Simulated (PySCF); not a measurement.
# B₂NH₇: electronic structure in real space, part 2 of 3

For B₂NH₇, the scripts below compute its lowest excited states, see where an electron leaves and enters and pull one bond apart with RHF, UHF and CASSCF.

PySCF 2.14.0; Gaussian basis, gas phase. Earlier steps stand in the parts before.

## Step 4: Removing and adding an electron (HF/6-31+g*)

input.py reads:

```python
import numpy as np
from pyscf import gto, scf, dft
from pyscf.scf import atom_ks, atom_hf
from scipy.linalg import block_diag

def solve(mol, dm0=None, hcore=None):
    mf = scf.UHF(mol) if mol.spin else scf.RHF(mol)
    mf = mf.density_fit(auxbasis='def2-universal-jkfit')
    mf.conv_tol, mf.max_cycle = 1e-8, 80
    if hcore is not None:
        mf.get_hcore = lambda *args: hcore
    mf.kernel(dm0)
    if not mf.converged:
        mf = mf.newton().run(mf.mo_coeff, mf.mo_occ, max_cycle=30)
    assert mf.converged, 'SCF not converged'
    return mf

mol = gto.M(atom='''
B     -0.96840    -0.44408    -0.00001
N      0.00002     0.76689     0.00007
B      0.96846    -0.44400    -0.00006
H     -1.56349    -0.56474     1.01012
H     -1.56366    -0.56426    -1.01014
H      0.00019     1.34894     0.82519
H     -0.00028     1.34907    -0.82500
H      1.56350    -0.56493     1.01004
H     -0.00023    -1.36741    -0.00010
H      1.56356    -0.56445    -1.01022
''', basis='6-31+g*', charge=0, spin=0, verbose=4)
mf = solve(mol)
out = dict(e0=mf.e_tot, dm0=mf.make_rdm1(), c=mf.mo_coeff, occ=mf.mo_occ, eps=mf.mo_energy)
for name, dq, spin in [('cation', 1, 1), ('anion', -1, 1)]:
    ion = mol.copy().set(charge=mol.charge + dq, spin=spin).build()
    mi = solve(ion)
    if spin and dq > 0 and mol.nao < 130:
        c, _, stable, _ = mi.stability(return_status=True)
        if not stable:
            mi = solve(ion, mi.make_rdm1(c, mi.mo_occ))
    print(name, 'vertical energy change / eV', (mi.e_tot - mf.e_tot) * 27.211386)
    out.update({'e_' + name: mi.e_tot, 'dm_' + name: mi.make_rdm1(), 's2_' + name: mi.spin_square()[0], 'eps_' + name: mi.mo_energy, 'occ_' + name: mi.mo_occ})
# spherically averaged free atoms, for the promolecule
atm = scf.atom_hf.get_atm_nrhf(mol)
pro = block_diag(*[(atm[a[0]][2] * atm[a[0]][3]) @ atm[a[0]][2].T for a in mol._atom])
np.savez('result.npz', pro=pro, **out)
```

Started as:

```sh
$ OMP_NUM_THREADS=1 python input.py
```

Log:

```text
[ENV] PYSCF_TMPDIR <dir>
[ENV] PYSCF_MAX_MEMORY 1375
[INPUT] verbose = 4
[INPUT] num. atoms = 10
[INPUT] num. electrons = 24
[INPUT] charge = 0
[INPUT] spin (= nelec alpha-beta = 2S) = 0
[INPUT] symmetry False subgroup None
[INPUT] Mole.unit = angstrom
[INPUT] Symbol           X                Y                Z      unit          X                Y                Z       unit  Magmom
[INPUT]  1 B     -0.968400000000  -0.444080000000  -0.000010000000 AA   -1.830010779029  -0.839189577397  -0.000018897261 Bohr   0.0
[INPUT]  2 N      0.000020000000   0.766890000000   0.000070000000 AA    0.000037794522   1.449212067668   0.000132280829 Bohr   0.0
[INPUT]  3 B      0.968460000000  -0.444000000000  -0.000060000000 AA    1.830124162596  -0.839038399307  -0.000113383567 Bohr   0.0
[INPUT]  4 H     -1.563490000000  -0.564740000000   1.010120000000 AA   -2.954567898496  -1.067203931587   1.908850152946 Bohr   0.0
[INPUT]  5 H     -1.563660000000  -0.564260000000  -1.010140000000 AA   -2.954889151937  -1.066296863047  -1.908887947468 Bohr   0.0
[INPUT]  6 H      0.000190000000   1.348940000000   0.825190000000 AA    0.000359047964   2.549127158471   1.559383100730 Bohr   0.0
[INPUT]  7 H     -0.000280000000   1.349070000000  -0.825000000000 AA   -0.000529123315   2.549372822867  -1.559024052766 Bohr   0.0
[INPUT]  8 H      1.563500000000  -0.564930000000   1.010040000000 AA    2.954586795757  -1.067562979551   1.908698974856 Bohr   0.0
[INPUT]  9 H     -0.000230000000  -1.367410000000  -0.000100000000 AA   -0.000434637009  -2.584030399992  -0.000188972612 Bohr   0.0
[INPUT] 10 H      1.563560000000  -0.564450000000  -1.010220000000 AA    2.954700179325  -1.066655911011  -1.909039125558 Bohr   0.0

nuclear repulsion = 72.3197779288292
number of shells = 38
number of NR pGTOs = 121
number of NR cGTOs = 68
basis = 6-31+g*
ecp = {}

******** <class 'pyscf.df.df_jk.DFRHF'> ********
method = DFRHF
initial guess = minao
damping factor = 0
level_shift factor = 0
DIIS = <class 'pyscf.scf.diis.CDIIS'>
diis_start_cycle = 1
diis_space = 8
diis_damp = 0
SCF conv_tol = 1e-08
SCF conv_tol_grad = None
SCF max_cycles = 80
direct_scf = False
Set gradient conv threshold to 0.0001
Initial guess from minao.
******** <class 'pyscf.df.df.DF'> ********
auxbasis = def2-universal-jkfit
init E= -108.406133539014
[... the frontier-level lines of each cycle are left out ...]
cycle= 1 E= -107.864465773875  delta_E= 0.542  |g|= 0.312  |ddm|= 2.27
cycle= 2 E= -107.902729612821  delta_E= -0.0383  |g|= 0.0928  |ddm|= 0.469
cycle= 3 E= -107.905476068176  delta_E= -0.00275  |g|= 0.0441  |ddm|= 0.133
cycle= 4 E= -107.905967571351  delta_E= -0.000492  |g|= 0.00457  |ddm|= 0.0443
cycle= 5 E= -107.905981388133  delta_E= -1.38e-05  |g|= 0.00101  |ddm|= 0.0144
cycle= 6 E= -107.905982256382  delta_E= -8.68e-07  |g|= 0.000208  |ddm|= 0.00407
cycle= 7 E= -107.905982292091  delta_E= -3.57e-08  |g|= 2.95e-05  |ddm|= 0.00064
cycle= 8 E= -107.905982292684  delta_E= -5.94e-10  |g|= 8.71e-06  |ddm|= 7.33e-05
Extra cycle  E= -107.905982292718  delta_E= -3.35e-11  |g|= 3.01e-06  |ddm|= 1.6e-05
converged SCF energy = -107.905982292718

******** <class 'pyscf.df.df_jk.DFUHF'> ********
method = DFUHF
initial guess = minao
damping factor = 0
level_shift factor = 0
DIIS = <class 'pyscf.scf.diis.CDIIS'>
diis_start_cycle = 1
diis_space = 8
diis_damp = 0
SCF conv_tol = 1e-08
SCF conv_tol_grad = None
SCF max_cycles = 80
direct_scf = False
number electrons alpha = 12  beta = 11
Set gradient conv threshold to 0.0001
******** <class 'pyscf.df.df.DF'> ********
auxbasis = def2-universal-jkfit
init E= -108.406133539014


cycle= 1 E= -107.405412017893  delta_E=    1  |g|= 0.268  |ddm|= 1.61
cycle= 2 E= -107.466609774681  delta_E= -0.0612  |g|= 0.0893  |ddm|= 0.449
cycle= 3 E= -107.471968211639  delta_E= -0.00536  |g|= 0.0359  |ddm|= 0.114
cycle= 4 E= -107.472961691286  delta_E= -0.000993  |g|= 0.0108  |ddm|= 0.0524
cycle= 5 E= -107.473093429819  delta_E= -0.000132  |g|= 0.00456  |ddm|= 0.0196
cycle= 6 E= -107.473124969202  delta_E= -3.15e-05  |g|= 0.00159  |ddm|= 0.0112
cycle= 7 E= -107.473129982193  delta_E= -5.01e-06  |g|= 0.000652  |ddm|= 0.00489
cycle= 8 E= -107.473131400463  delta_E= -1.42e-06  |g|= 0.000399  |ddm|= 0.00236
cycle= 9 E= -107.473132086582  delta_E= -6.86e-07  |g|= 0.00046  |ddm|= 0.000798
cycle= 10 E= -107.473130512111  delta_E= 1.57e-06  |g|= 0.000206  |ddm|= 0.00244
cycle= 11 E= -107.47313032677  delta_E= 1.85e-07  |g|= 7.3e-05  |ddm|= 0.00118
cycle= 12 E= -107.473130334407  delta_E= -7.64e-09  |g|= 1.72e-05  |ddm|= 0.000282
Extra cycle  E= -107.473130334843  delta_E= -4.36e-10  |g|= 1.13e-05  |ddm|= 2.8e-05
converged SCF energy = -107.473130334843  <S^2> = 0.77993165  2S+1 = 2.029711
uhf_internal: lowest eigs of H = [-0.14609216  0.00054285  0.03822835]
<class 'pyscf.df.df_jk.DFUHF'> wavefunction has an internal instability

******** <class 'pyscf.df.df_jk.DFUHF'> ********
method = DFUHF
initial guess = minao
damping factor = 0
level_shift factor = 0
DIIS = <class 'pyscf.scf.diis.CDIIS'>
diis_start_cycle = 1
diis_space = 8
...
cycle= 2 E= -107.487419407836  delta_E= -0.00361  |g|= 0.0215  |ddm|= 0.0801
cycle= 3 E= -107.488196772351  delta_E= -0.000777  |g|= 0.0102  |ddm|= 0.0266
cycle= 4 E= -107.488714332977  delta_E= -0.000518  |g|= 0.00484  |ddm|= 0.0305
cycle= 5 E= -107.488814864075  delta_E= -0.000101  |g|= 0.00217  |ddm|= 0.0145
cycle= 6 E= -107.488835746579  delta_E= -2.09e-05  |g|= 0.000753  |ddm|= 0.00993
cycle= 7 E= -107.488836994674  delta_E= -1.25e-06  |g|= 0.000274  |ddm|= 0.00272
cycle= 8 E= -107.48883714845  delta_E= -1.54e-07  |g|= 9.08e-05  |ddm|= 0.00107
cycle= 9 E= -107.4888371667  delta_E= -1.82e-08  |g|= 3.15e-05  |ddm|= 0.000302
cycle= 10 E= -107.488837169232  delta_E= -2.53e-09  |g|= 1.38e-05  |ddm|= 0.000113
Extra cycle  E= -107.488837169682  delta_E= -4.49e-10  |g|= 1.13e-05  |ddm|= 2.14e-05
converged SCF energy = -107.488837169682  <S^2> = 0.77664682  2S+1 = 2.0264716
cation vertical energy change / eV 11.351096960962286

******** <class 'pyscf.df.df_jk.DFUHF'> ********
method = DFUHF
initial guess = minao
damping factor = 0
level_shift factor = 0
DIIS = <class 'pyscf.scf.diis.CDIIS'>
diis_start_cycle = 1
diis_space = 8
diis_damp = 0
SCF conv_tol = 1e-08
SCF conv_tol_grad = None
SCF max_cycles = 80
direct_scf = False
number electrons alpha = 13  beta = 12
Set gradient conv threshold to 0.0001
******** <class 'pyscf.df.df.DF'> ********
auxbasis = def2-universal-jkfit
init E= -108.406133539014


cycle= 1 E= -107.814553578065  delta_E= 0.592  |g|= 0.207  |ddm|= 9.13
cycle= 2 E= -107.852966646877  delta_E= -0.0384  |g|= 0.0546  |ddm|= 1.64
cycle= 3 E= -107.857147723186  delta_E= -0.00418  |g|= 0.0142  |ddm|= 1.37
cycle= 4 E= -107.857522480804  delta_E= -0.000375  |g|= 0.00613  |ddm|= 0.473
cycle= 5 E= -107.857695879157  delta_E= -0.000173  |g|= 0.00263  |ddm|= 0.418
cycle= 6 E= -107.857773397693  delta_E= -7.75e-05  |g|= 0.00126  |ddm|= 0.285
cycle= 7 E= -107.857798935537  delta_E= -2.55e-05  |g|= 0.000569  |ddm|= 0.15
cycle= 8 E= -107.857804816162  delta_E= -5.88e-06  |g|= 0.000172  |ddm|= 0.0738
cycle= 9 E= -107.857805201579  delta_E= -3.85e-07  |g|= 4.79e-05  |ddm|= 0.0196
cycle= 10 E= -107.857805214332  delta_E= -1.28e-08  |g|= 1.65e-05  |ddm|= 0.00382
cycle= 11 E= -107.857805215497  delta_E= -1.17e-09  |g|= 4.34e-06  |ddm|= 0.00192
Extra cycle  E= -107.857805215536  delta_E= -3.85e-11  |g|= 2.51e-06  |ddm|= 0.000201
converged SCF energy = -107.857805215536  <S^2> = 0.75035499  2S+1 = 2.000355
anion vertical energy change / eV 1.3109650435528448
Spherically averaged atomic HF for {'B', 'N', 'H'}

******** <class 'pyscf.scf.atom_hf.AtomSphAverageRHF'> ********
method = AtomSphAverageRHF
initial guess = minao
damping factor = 0
level_shift factor = 0
DIIS = <class 'pyscf.scf.diis.CDIIS'>
diis_start_cycle = 1
diis_space = 8
diis_damp = 0
SCF conv_tol = 1e-09
SCF conv_tol_grad = None
SCF max_cycles = 50
direct_scf = True
direct_scf_tol = 1e-13
atom = B
Set gradient conv threshold to 3.16228e-05
init E= -24.3391041608163
cycle= 1 E= -24.3710458821944  delta_E= -0.0319  |g|=    0  |ddm|= 0.393
cycle= 2 E= -24.3780734577021  delta_E= -0.00703  |g|=    0  |ddm|= 0.244
cycle= 3 E= -24.3799699388878  delta_E= -0.0019  |g|=    0  |ddm|= 0.0714
cycle= 4 E= -24.3799784308291  delta_E= -8.49e-06  |g|=    0  |ddm|= 0.00687
cycle= 5 E= -24.3799789602079  delta_E= -5.29e-07  |g|=    0  |ddm|= 0.00146
cycle= 6 E= -24.3799789673664  delta_E= -7.16e-09  |g|=    0  |ddm|= 0.000183
cycle= 7 E= -24.3799789674106  delta_E= -4.43e-11  |g|=    0  |ddm|= 1.69e-05
Extra cycle  E= -24.3799789674106  delta_E= 7.11e-15  |g|=    0  |ddm|= 1.6e-07
Atomic HF for atom  B  converged. SCF energy = -24.3799789674106

******** <class 'pyscf.scf.atom_hf.AtomSphAverageRHF'> ********
method = AtomSphAverageRHF
initial guess = minao
damping factor = 0
level_shift factor = 0
DIIS = <class 'pyscf.scf.diis.CDIIS'>
diis_start_cycle = 1
diis_space = 8
diis_damp = 0
SCF conv_tol = 1e-09
SCF conv_tol_grad = None
SCF max_cycles = 50
direct_scf = True
direct_scf_tol = 1e-13
atom = N
Set gradient conv threshold to 3.16228e-05
init E= -53.7735923785114
cycle= 1 E= -53.8229159339893  delta_E= -0.0493  |g|=    0  |ddm|= 0.437
cycle= 2 E= -53.8325768941861  delta_E= -0.00966  |g|=    0  |ddm|= 0.225
cycle= 3 E= -53.8353695554912  delta_E= -0.00279  |g|=    0  |ddm|= 0.0721
cycle= 4 E= -53.8353861660978  delta_E= -1.66e-05  |g|=    0  |ddm|= 0.0076
cycle= 5 E= -53.835386226107  delta_E= -6e-08  |g|=    0  |ddm|= 0.0004
cycle= 6 E= -53.8353862261627  delta_E= -5.57e-11  |g|=    0  |ddm|= 1.82e-05
Extra cycle  E= -53.8353862261628  delta_E= -5.68e-14  |g|=    0  |ddm|= 7.16e-07
Atomic HF for atom  N  converged. SCF energy = -53.8353862261628

******** 1 electron system ********
Atomic HF for atom  H  converged. SCF energy = -0.49823291072907
```

Run time: 5 s. Hardware: 1 thread of Arm Neoverse V2, shared host; peak memory 0.32 GiB.

(Continued in part 3 of 3.)
